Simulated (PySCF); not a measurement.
Compound: thioacetone, C3H6S.
InChI=1S/C3H6S/c1-3(2)4/h1-2H3

The calculation used B3LYP/6-31+G* geometry optimisation, gas phase in PySCF 2.14.0.

Masses are those of the commonest isotopes; rigid-rotor values at the optimised geometry. 

Task: Give the principal moments of inertia and the rotational constants in cm⁻¹.

Result: Ia = 58.08, Ib = 104.12, Ic = 155.95 u·Å²; 505379 MHz·u·Å²/I gives 8701, 4854 and 3241 MHz, that is A = 0.29025, B = 0.16191, C = 0.10810 cm⁻¹.

Task: Classify the top.

Result: An asymmetric top. Ray's parameter κ = (2B − A − C)/(A − C) = -0.409; −1 is the prolate and +1 the oblate limit.

Task: What does the inertial defect say?

Result: Not planar: Δ = Ic − Ia − Ib = -6.25 u·Å². For a rigid frame Δ = −2 Σ m c², so Σ m c² = 3.12 u·Å² lies off the ab plane, practically all of it from hydrogen. The atom farthest from that plane is 0.88 Å away.

Task: Give the coordinates in the principal-axis frame, origin at the centre of mass.

Result: The sense of each axis is arbitrary; atoms in the order of the calculation.
```csv
atom,mass (u),a (Å),b (Å),c (Å)
C1,12.000,-1.172,-1.271,0.000
C2,12.000,-0.360,0.000,0.000
C3,12.000,-1.173,1.271,0.000
S4,31.972,1.280,0.000,0.000
H5,1.008,-1.833,-1.297,-0.878
H6,1.008,-1.828,-1.299,0.882
H7,1.008,-0.537,-2.159,-0.003
H8,1.008,-0.539,2.159,0.002
H9,1.008,-1.830,1.298,-0.881
H10,1.008,-1.833,1.296,0.879
```

Task: Where do the levels up to J = 4 lie, in MHz?

Result: Above 0(0,0):
J = 1: 1(0,1) 8095, 1(1,1) 11942, 1(1,0) 13555
J = 2: 2(0,2) 23873, 2(1,2) 26518, 2(1,1) 31358, 2(2,1) 42900, 2(2,0) 43310
J = 3: 3(0,3) 46665, 3(1,3) 48151, 3(1,2) 57763, 3(2,2) 67184, 3(2,1) 69086, 3(3,1) 90685, 3(3,0) 90752
J = 4: 4(0,4) 75939, 4(1,4) 76646, 4(1,3) 92322, 4(2,3) 99237, 4(2,2) 104235, 4(3,2) 123720, 4(3,1) 124176, 4(4,1) 155735, 4(4,0) 155744

Task: Predict some low-J microwave lines.

Result: The dipole components are |μa| = 3.06 D, |μb| = 0.00 D, |μc| = 0.00 D; the symmetry axis of this C2v structure is a, so μb and μc vanish by symmetry and there are no b-type or c-type lines. Some lines, for components of 0.1 D or more:

```tsv
type	branch	J(Ka,Kc)	MHz	lower level (cm⁻¹)
a	Q	2(2,0) ← 2(2,1)	410	1.431
a	Q	3(2,1) ← 3(2,2)	1903	2.241
a	Q	4(2,2) ← 4(2,3)	4997	3.310
a	R	2(1,2) ← 1(1,1)	14576	0.398
a	Q	4(1,3) ← 4(1,4)	15677	2.557
a	R	2(1,1) ← 1(1,0)	17802	0.452
a	R	3(2,2) ← 2(2,1)	24284	1.431
a	R	3(1,2) ← 2(1,1)	26405	1.046
a	R	4(3,2) ← 3(3,1)	33035	3.025
a	R	4(1,3) ← 3(1,2)	34560	1.927
```

Task: Estimate the classical rotational partition function at 25 K, 100 K and 298.15 K.

Result: Point group C2v, symmetry number σ = 2; q = (√π/σ)·√((kT/h)³/(ABC)), k/h = 20836.6 MHz/K: 901 at 25 K, 7200 at 100 K, 37100 at 298.15 K.

Stationary, but not proved a minimum. These are rigid-rotor constants of the computed structure; measured ground-state constants (B0) also hold zero-point vibration. A rigid rotor knows nothing of internal rotation, which can split or shift real lines.

The B3LYP/6-31+G* geometry optimisation behind this (10 atoms in its input) took 4.2 s of wall time on one thread of AMD EPYC 9R45, with a peak memory of 0.4 GiB. The host was shared, so the time is rough.
